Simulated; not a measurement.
Reaction (substitution at a C–F bond): `C/C(F)=C\O` + HCl → `C/C(Cl)=C\O` + H–F

Calculated with an electronic-structure code (gas phase, PBE0-D4/def2-TZVP geometries, no zero-point term in ΔE). CCSD(T)/CBS is the MP2 limit (def2-TZVPP, def2-QZVPP) plus CCSD(T) − MP2 in def2-TZVPP, frozen cores. This one scheme is used for every species. Double bonds are as drawn, so ΔE can hold a change between cis and trans. Functionals use def2-TZVPP. B3LYP here is the variant with VWN-RPA as its local correlation; programs differ in this. Each species was taken in one conformer, which may not be the lowest.

(1) Is it downhill or uphill in electronic energy at CCSD(T)/CBS, and by how much? (Estimate.)

(2) What do these levels give: PBE0-D4, B3LYP-D4, PBE, r2SCAN, SCS-MP2/def2-QZVPP, MP2/CBS(def2)? (An estimate is asked.)

Largest T1 diagnostic among the species: 0.012.

## Answers

(1) The calculation gave: Downhill: ΔE = -0.31 eV.

(2) The calculation gave: PBE0-D4 -0.23, B3LYP-D4 -0.18, PBE -0.18, r2SCAN -0.17, SCS-MP2/def2-QZVPP -0.34, MP2/CBS(def2) -0.46 eV.

In def2-TZVPP, CCSD(T) changes the Hartree–Fock value by −0.20 eV (the triples alone add −0.04 eV) and MP2 changes it by −0.35 eV. The D4 term adds −0.07 eV with B3LYP and −0.04 eV with PBE0; it sums over pairs of atoms, weighted by their polarisabilities, and B3LYP, whose exchange is more repulsive, gets the larger term.

Wall times of runs on species here (2 to 10 atoms): CCSD(T)/def2-QZVPP single point (2 runs), 0.75 to 0.95 s each on 2 threads; CCSD(T)/def2-TZVPP single point (4 runs), 0.25 to 76 s each on 2 to 4 threads. They ran on Arm Neoverse V2 or Intel Xeon Platinum 8259CL (where recorded). Some hosts were shared, and the program was a development build.
